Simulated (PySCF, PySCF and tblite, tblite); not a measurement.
# C5H6O: conformers and averaged spectra, part 3 of 4

PySCF and tblite. Atoms count from 0. The steps go on from the part before.

### 15 Shieldings, conformer 4: PBE0/pcSseg-1

Job settings and geometry (Å):

```
{"job": {"xc": "PBE0", "basis": "pcSseg-1", "kind": "nmr", "pop": false}, "charge": 0, "multiplicity": 1}
C     -2.793025     0.623185     0.207456
C     -1.713151     0.076862     0.183585
C     -0.404678    -0.560626     0.152383
C      0.724094     0.396686    -0.244124
C      2.075902    -0.256696    -0.150940
O      2.923548    -0.208330    -0.998928
H     -3.754916     1.100703     0.230059
H     -0.434663    -1.411290    -0.550353
H     -0.193590    -0.994453     1.145974
H      0.726596     1.255926     0.450927
H      0.588000     0.791539    -1.261179
H      2.257082    -0.814192     0.809115
```

The log of the run:

```text
coarse grid: 10240 points
cycle   1  E = -268.7552387398  dE =  7.867e-01  |g| = 7.835e-01  |ddm| = 3.272e+00
cycle   2  E = -268.3734709455  dE =  3.818e-01  |g| = 1.603e+00  |ddm| = 2.359e+00
cycle   3  E = -268.8782884067  dE = -5.048e-01  |g| = 1.453e-01  |ddm| = 1.799e+00
cycle   4  E = -268.8828790267  dE = -4.591e-03  |g| = 5.809e-02  |ddm| = 1.747e-01
cycle   5  E = -268.8834342852  dE = -5.553e-04  |g| = 3.407e-02  |ddm| = 6.118e-02
cycle   6  E = -268.8837020393  dE = -2.678e-04  |g| = 7.169e-03  |ddm| = 2.557e-02
cycle   7  E = -268.8837135211  dE = -1.148e-05  |g| = 2.058e-03  |ddm| = 5.911e-03
cycle   8  E = -268.8837144265  dE = -9.055e-07  |g| = 4.870e-04  |ddm| = 2.164e-03
final grid: 99480 points
cycle   9  E = -268.9316137449  dE = -1.186e-05  |g| = 1.088e-02  |ddm| = 3.248e-02
cycle  10  E = -268.9315511927  dE =  6.255e-05  |g| = 2.123e-02  |ddm| = 2.227e-02
cycle  11  E = -268.9316366339  dE = -8.544e-05  |g| = 1.802e-03  |ddm| = 1.561e-02
cycle  12  E = -268.9316373634  dE = -7.295e-07  |g| = 3.547e-04  |ddm| = 1.579e-03
cycle  13  E = -268.9316373830  dE = -1.956e-08  |g| = 2.080e-04  |ddm| = 3.625e-04
cycle  14  E = -268.9316373936  dE = -1.066e-08  |g| = 3.805e-05  |ddm| = 1.634e-04
cycle  15  E = -268.9316373940  dE = -3.615e-10  |g| = 8.123e-06  |ddm| = 3.770e-05
converged SCF energy = -268.9316373940

GIAO shielding tensors (ppm)
atom      isotropic    diamagn.    paramagn.     s11        s22        s33       span
  0 C      108.129     258.109    -149.980     35.169     36.271    252.948    217.779
  1 C       99.934     258.653    -158.719     -0.044      4.284    295.562    295.606
  2 C      169.894     250.178     -80.283    160.320    168.737    180.626     20.305
  3 C      137.672     250.523    -112.850    115.692    127.934    169.391     53.699
  4 C      -18.565     247.550    -266.115   -113.950    -28.280     86.537    200.487
  5 O     -385.582     394.742    -780.325  -1026.076   -467.610    336.939   1363.015
  6 H       29.311      32.750      -3.439     24.286     24.411     39.236     14.950
  7 H       29.118      28.211       0.907     24.363     28.002     34.990     10.627
  8 H       28.658      28.511       0.147     24.156     27.175     34.642     10.486
  9 H       28.984      29.947      -0.963     26.293     27.979     32.681      6.387
 10 H       28.964      30.636      -1.672     25.873     28.643     32.376      6.503
 11 H       21.710      26.846      -5.136     19.676     20.182     25.271      5.595
```

Run time: 8.3 s. Hardware: 1 thread of Arm Neoverse V1, shared host; peak memory 0.67 GiB.

Key values: HOMO -7.54 eV, LUMO -0.92 eV; dipole 2.32 D.

### 16 Single-point energy, conformer 4: PBE0/def2-TZVP

The job, as its differences from that of step 15:

```diff
@@ -1,2 +1,2 @@
-{"job": {"xc": "PBE0", "basis": "pcSseg-1", "kind": "nmr", "pop": false}, "charge": 0, "multiplicity": 1}
+{"job": {"xc": "PBE0", "basis": "def2-TZVP", "kind": "sp"}, "charge": 0, "multiplicity": 1}
 C     -2.793025     0.623185     0.207456
```

The log of the run:

```text
coarse grid: 10240 points
cycle   1  E = -268.9388841075  dE =  7.806e-01  |g| = 8.043e-01  |ddm| = 3.322e+00
cycle   2  E = -268.5250421515  dE =  4.138e-01  |g| = 1.665e+00  |ddm| = 4.226e+00
cycle   3  E = -269.0663124307  dE = -5.413e-01  |g| = 1.591e-01  |ddm| = 3.487e+00
cycle   4  E = -269.0717251482  dE = -5.413e-03  |g| = 6.316e-02  |ddm| = 1.922e-01
cycle   5  E = -269.0724231213  dE = -6.980e-04  |g| = 3.423e-02  |ddm| = 6.458e-02
cycle   6  E = -269.0726894378  dE = -2.663e-04  |g| = 7.741e-03  |ddm| = 2.257e-02
cycle   7  E = -269.0727031018  dE = -1.366e-05  |g| = 2.104e-03  |ddm| = 7.451e-03
cycle   8  E = -269.0727040520  dE = -9.501e-07  |g| = 5.087e-04  |ddm| = 3.045e-03
final grid: 99480 points
cycle   9  E = -269.0620814457  dE = -4.018e-05  |g| = 1.005e-02  |ddm| = 1.172e-01
cycle  10  E = -269.0620314333  dE =  5.001e-05  |g| = 1.917e-02  |ddm| = 2.145e-02
cycle  11  E = -269.0621003340  dE = -6.890e-05  |g| = 1.995e-03  |ddm| = 1.697e-02
cycle  12  E = -269.0621011719  dE = -8.379e-07  |g| = 3.731e-04  |ddm| = 2.460e-03
cycle  13  E = -269.0621011828  dE = -1.096e-08  |g| = 3.003e-04  |ddm| = 4.036e-04
cycle  14  E = -269.0621012050  dE = -2.212e-08  |g| = 4.247e-05  |ddm| = 2.028e-04
cycle  15  E = -269.0621012054  dE = -4.317e-10  |g| = 1.086e-05  |ddm| = 4.147e-05
converged SCF energy = -269.0621012054
```

It took 8.6 s on 1 thread of Arm Neoverse V1, shared host; peak memory 0.91 GiB.

In short: HOMO -7.55 eV, LUMO -0.98 eV; dipole 2.30 D.

### 17 Shieldings, conformer 5: PBE0/pcSseg-1

Job settings and geometry (Å):

```
{"job": {"xc": "PBE0", "basis": "pcSseg-1", "kind": "nmr", "pop": false}, "charge": 0, "multiplicity": 1}
C      2.532868     0.289153     0.136046
C      1.478495    -0.286201    -0.014726
C      0.204199    -0.962024    -0.224726
C     -0.878449    -0.035286    -0.770572
C     -1.434348     0.912881     0.257867
O     -1.201279     0.852458     1.433739
H      3.467699     0.796859     0.283346
H     -0.138926    -1.387239     0.732541
H      0.355228    -1.805476    -0.917609
H     -1.737446    -0.619481    -1.149845
H     -0.519208     0.549946    -1.633476
H     -2.127634     1.693725    -0.151469
```

The log of the run:

```text
coarse grid: 10240 points
cycle   1  E = -268.7549655695  dE =  7.947e-01  |g| = 7.857e-01  |ddm| = 3.215e+00
cycle   2  E = -268.3675975563  dE =  3.874e-01  |g| = 1.609e+00  |ddm| = 2.450e+00
cycle   3  E = -268.8802148235  dE = -5.126e-01  |g| = 1.435e-01  |ddm| = 1.903e+00
cycle   4  E = -268.8847580604  dE = -4.543e-03  |g| = 5.097e-02  |ddm| = 1.684e-01
cycle   5  E = -268.8853455453  dE = -5.875e-04  |g| = 1.294e-02  |ddm| = 5.110e-02
cycle   6  E = -268.8853671807  dE = -2.164e-05  |g| = 8.059e-03  |ddm| = 1.350e-02
cycle   7  E = -268.8853825104  dE = -1.533e-05  |g| = 2.052e-03  |ddm| = 6.099e-03
cycle   8  E = -268.8853834282  dE = -9.178e-07  |g| = 5.396e-04  |ddm| = 1.939e-03
final grid: 99480 points
cycle   9  E = -268.9337165925  dE = -1.350e-05  |g| = 1.048e-02  |ddm| = 2.768e-02
cycle  10  E = -268.9336625804  dE =  5.401e-05  |g| = 1.999e-02  |ddm| = 2.196e-02
cycle  11  E = -268.9337377899  dE = -7.521e-05  |g| = 1.880e-03  |ddm| = 1.510e-02
cycle  12  E = -268.9337386016  dE = -8.117e-07  |g| = 2.367e-04  |ddm| = 1.661e-03
cycle  13  E = -268.9337386038  dE = -2.203e-09  |g| = 2.150e-04  |ddm| = 3.060e-04
cycle  14  E = -268.9337386150  dE = -1.118e-08  |g| = 3.549e-05  |ddm| = 1.574e-04
cycle  15  E = -268.9337386153  dE = -3.004e-10  |g| = 9.095e-06  |ddm| = 3.410e-05
converged SCF energy = -268.9337386153

GIAO shielding tensors (ppm)
atom      isotropic    diamagn.    paramagn.     s11        s22        s33       span
  0 C      110.236     258.317    -148.080     37.070     38.442    255.198    218.128
  1 C       97.834     263.049    -165.215     -5.279      3.659    295.123    300.402
  2 C      172.622     246.586     -73.964    160.050    168.870    188.945     28.894
  3 C      137.913     253.683    -115.770    109.349    135.239    169.150     59.802
  4 C      -16.896     246.402    -263.298   -115.543    -30.228     95.083    210.625
  5 O     -364.461     401.755    -766.216  -1006.758   -469.424    382.799   1389.556
  6 H       29.542      33.009      -3.467     24.423     24.547     39.655     15.232
  7 H       28.387      28.499      -0.112     24.727     26.348     34.084      9.357
  8 H       29.331      27.375       1.956     23.902     28.125     35.966     12.064
  9 H       29.074      29.790      -0.716     25.629     27.353     34.241      8.612
 10 H       28.716      30.630      -1.914     25.350     28.411     32.388      7.039
 11 H       21.440      26.511      -5.071     19.648     19.799     24.873      5.224
```

Run time: 8.5 s. Hardware: 1 thread of Arm Neoverse V1, shared host; peak memory 0.67 GiB.

Key values: HOMO -7.50 eV, LUMO -0.69 eV; dipole 2.86 D.

### 18 Single-point energy, conformer 5: PBE0/def2-TZVP

The job, as its differences from that of step 17:

```diff
@@ -1,2 +1,2 @@
-{"job": {"xc": "PBE0", "basis": "pcSseg-1", "kind": "nmr", "pop": false}, "charge": 0, "multiplicity": 1}
+{"job": {"xc": "PBE0", "basis": "def2-TZVP", "kind": "sp"}, "charge": 0, "multiplicity": 1}
 C      2.532868     0.289153     0.136046
```

The log of the run:

```text
coarse grid: 10240 points
cycle   1  E = -268.9368622807  dE =  7.900e-01  |g| = 8.077e-01  |ddm| = 3.219e+00
cycle   2  E = -268.5138251458  dE =  4.230e-01  |g| = 1.676e+00  |ddm| = 4.600e+00
cycle   3  E = -269.0670169570  dE = -5.532e-01  |g| = 1.569e-01  |ddm| = 3.992e+00
cycle   4  E = -269.0722834451  dE = -5.266e-03  |g| = 5.840e-02  |ddm| = 1.957e-01
cycle   5  E = -269.0730698256  dE = -7.864e-04  |g| = 1.121e-02  |ddm| = 6.551e-02
cycle   6  E = -269.0730874514  dE = -1.763e-05  |g| = 6.431e-03  |ddm| = 1.691e-02
cycle   7  E = -269.0730963773  dE = -8.926e-06  |g| = 2.353e-03  |ddm| = 5.117e-03
final grid: 99480 points
cycle   8  E = -269.0630806121  dE = -3.093e-05  |g| = 1.184e-02  |ddm| = 1.220e-01
cycle   9  E = -269.0630068538  dE =  7.376e-05  |g| = 2.296e-02  |ddm| = 2.647e-02
cycle  10  E = -269.0631071633  dE = -1.003e-04  |g| = 2.015e-03  |ddm| = 1.932e-02
cycle  11  E = -269.0631080835  dE = -9.202e-07  |g| = 3.094e-04  |ddm| = 2.341e-03
cycle  12  E = -269.0631080888  dE = -5.282e-09  |g| = 2.743e-04  |ddm| = 5.192e-04
cycle  13  E = -269.0631081066  dE = -1.783e-08  |g| = 4.848e-05  |ddm| = 1.873e-04
cycle  14  E = -269.0631081071  dE = -5.261e-10  |g| = 1.138e-05  |ddm| = 4.247e-05
converged SCF energy = -269.0631081071
```

Run time: 9.1 s. Hardware: 1 thread of Arm Neoverse V1, shared host; peak memory 0.89 GiB.

Key values: HOMO -7.49 eV, LUMO -0.76 eV; dipole 2.84 D.

### 19 Couplings, conformer 1: B3LYP/pcSseg-1+pcJ-1

Job settings and geometry (Å):

```
{"job": {"xc": "B3LYP", "basis": {"default": "pcSseg-1", "H": "pcJ-1"}, "nuclei": ["H", "F", "P", "Si", "B"], "kind": "j"}, "charge": 0, "multiplicity": 1}
C      2.316695     0.701795    -0.686432
C      1.422538    -0.060441    -0.393393
C      0.333225    -0.957281    -0.024708
C     -0.818605    -0.258126     0.708260
C     -1.518846     0.781117    -0.127721
O     -2.710416     0.931247    -0.157034
H      3.115844     1.369290    -0.950138
H      0.733497    -1.758709     0.617246
H     -0.047464    -1.458155    -0.931260
H     -0.417800     0.257872     1.599016
H     -1.569555    -0.983300     1.054090
H     -0.837916     1.434005    -0.733951
```

The log of the run:

```text
coarse grid: 10240 points
cycle   1  E = -269.0650160603  dE =  7.437e-01  |g| = 8.425e-01  |ddm| = 3.152e+00
cycle   2  E = -268.5780464559  dE =  4.870e-01  |g| = 1.775e+00  |ddm| = 2.436e+00
cycle   3  E = -269.2000864801  dE = -6.220e-01  |g| = 1.998e-01  |ddm| = 1.948e+00
cycle   4  E = -269.2087696355  dE = -8.683e-03  |g| = 7.547e-02  |ddm| = 2.242e-01
cycle   5  E = -269.2095450434  dE = -7.754e-04  |g| = 5.162e-02  |ddm| = 7.851e-02
cycle   6  E = -269.2101825302  dE = -6.375e-04  |g| = 7.924e-03  |ddm| = 3.503e-02
cycle   7  E = -269.2101959334  dE = -1.340e-05  |g| = 2.489e-03  |ddm| = 6.047e-03
cycle   8  E = -269.2101972925  dE = -1.359e-06  |g| = 5.778e-04  |ddm| = 2.290e-03
final grid: 99480 points
cycle   9  E = -269.2707917181  dE = -2.386e-05  |g| = 5.658e-03  |ddm| = 1.846e-02
cycle  10  E = -269.2707753443  dE =  1.637e-05  |g| = 1.076e-02  |ddm| = 1.118e-02
cycle  11  E = -269.2707981688  dE = -2.282e-05  |g| = 1.749e-03  |ddm| = 7.983e-03
cycle  12  E = -269.2707987976  dE = -6.288e-07  |g| = 2.621e-04  |ddm| = 1.319e-03
cycle  13  E = -269.2707988008  dE = -3.215e-09  |g| = 2.345e-04  |ddm| = 3.145e-04
cycle  14  E = -269.2707988140  dE = -1.321e-08  |g| = 3.852e-05  |ddm| = 1.671e-04
cycle  15  E = -269.2707988144  dE = -3.488e-10  |g| = 8.844e-06  |ddm| = 3.513e-05
converged SCF energy = -269.2707988144

Indirect spin-spin couplings (Hz)
  i      j    bonds     total        FC       PSO       DSO        SD
  6 H    7 H    4     -4.546    -4.300     1.286    -1.532         -
  6 H    8 H    4     -4.213    -3.973     1.278    -1.519         -
  6 H   10 H    5     -0.275    -0.064     1.072    -1.283         -
  7 H    8 H    2    -20.020   -19.979     2.021    -2.062         -
  7 H    9 H    3      5.056     5.126     0.389    -0.460         -
  7 H   10 H    3      4.429     4.460     0.162    -0.193         -
  7 H   11 H    4     -0.750    -0.553     1.428    -1.626         -
  8 H    9 H    3     16.515    16.855     2.406    -2.746         -
  8 H   10 H    3      3.306     3.366     0.395    -0.455         -
  9 H   10 H    2    -17.176   -17.165     2.046    -2.057         -
  9 H   11 H    3     -0.249    -0.154     0.716    -0.811         -
 10 H   11 H    3      6.790     7.238     2.288    -2.735         -
```

It took 11 s on 1 thread of Arm Neoverse V1, shared host; peak memory 0.81 GiB.

In short: HOMO -7.09 eV, LUMO -1.05 eV; dipole 2.57 D.

### 20 Couplings, conformer 2: B3LYP/pcSseg-1+pcJ-1

Job settings and geometry (Å):

```
{"job": {"xc": "B3LYP", "basis": {"default": "pcSseg-1", "H": "pcJ-1"}, "nuclei": ["H", "F", "P", "Si", "B"], "kind": "j"}, "charge": 0, "multiplicity": 1}
C      2.798694     0.130984    -0.511403
C      1.650838     0.389876    -0.225178
C      0.265347     0.674135     0.120108
C     -0.602637    -0.577690     0.172702
C     -2.025130    -0.291959     0.558004
O     -2.451235     0.800964     0.819129
H      3.819194    -0.087715    -0.765359
H     -0.162357     1.385734    -0.605278
H      0.219424     1.190720     1.092823
H     -0.201300    -1.315997     0.890529
H     -0.610163    -1.106329    -0.797554
H     -2.692988    -1.192061     0.592678
```

The log of the run:

```text
coarse grid: 10240 points
cycle   1  E = -269.0665283339  dE =  7.578e-01  |g| = 8.456e-01  |ddm| = 3.234e+00
cycle   2  E = -268.5490940881  dE =  5.174e-01  |g| = 1.812e+00  |ddm| = 2.884e+00
cycle   3  E = -269.2046039067  dE = -6.555e-01  |g| = 1.866e-01  |ddm| = 2.334e+00
cycle   4  E = -269.2123127510  dE = -7.709e-03  |g| = 6.431e-02  |ddm| = 2.165e-01
cycle   5  E = -269.2132661471  dE = -9.534e-04  |g| = 1.565e-02  |ddm| = 6.201e-02
cycle   6  E = -269.2133029497  dE = -3.680e-05  |g| = 8.911e-03  |ddm| = 1.589e-02
cycle   7  E = -269.2133204900  dE = -1.754e-05  |g| = 3.166e-03  |ddm| = 7.193e-03
cycle   8  E = -269.2133228042  dE = -2.314e-06  |g| = 6.028e-04  |ddm| = 2.577e-03
final grid: 99480 points
cycle   9  E = -269.2740790141  dE = -2.662e-05  |g| = 5.457e-03  |ddm| = 2.576e-02
cycle  10  E = -269.2740649822  dE =  1.403e-05  |g| = 1.009e-02  |ddm| = 1.158e-02
cycle  11  E = -269.2740849429  dE = -1.996e-05  |g| = 1.680e-03  |ddm| = 8.546e-03
cycle  12  E = -269.2740855357  dE = -5.928e-07  |g| = 2.001e-04  |ddm| = 1.390e-03
cycle  13  E = -269.2740855350  dE =  6.717e-10  |g| = 2.057e-04  |ddm| = 2.903e-04
cycle  14  E = -269.2740855449  dE = -9.886e-09  |g| = 4.529e-05  |ddm| = 1.506e-04
cycle  15  E = -269.2740855454  dE = -4.966e-10  |g| = 8.625e-06  |ddm| = 4.049e-05
converged SCF energy = -269.2740855454

Indirect spin-spin couplings (Hz)
  i      j    bonds     total        FC       PSO       DSO        SD
  6 H    7 H    4     -4.364    -4.124     1.255    -1.495         -
  6 H    8 H    4     -4.395    -4.156     1.252    -1.492         -
  6 H   11 H    6     -0.440    -0.309     0.638    -0.770         -
  7 H    8 H    2    -20.803   -20.837     1.780    -1.746         -
  7 H    9 H    3     14.658    15.011     2.393    -2.747         -
  7 H   10 H    3      4.282     4.343     0.357    -0.418         -
  7 H   11 H    4     -0.929    -0.656     1.302    -1.575         -
  8 H    9 H    3      3.892     3.959     0.396    -0.464         -
  8 H   10 H    3     14.694    15.047     2.393    -2.746         -
  8 H   11 H    4     -0.941    -0.659     1.323    -1.605         -
  9 H   10 H    2    -23.614   -23.682     1.870    -1.802         -
  9 H   11 H    3      0.241     0.303     0.316    -0.377         -
 10 H   11 H    3      0.326     0.384     0.285    -0.343         -
```

Run time: 11 s. Hardware: 1 thread of Arm Neoverse V1, shared host; peak memory 0.89 GiB.

This run: HOMO -7.29 eV, LUMO -1.07 eV; dipole 2.27 D.

[end of part 3 of 4]
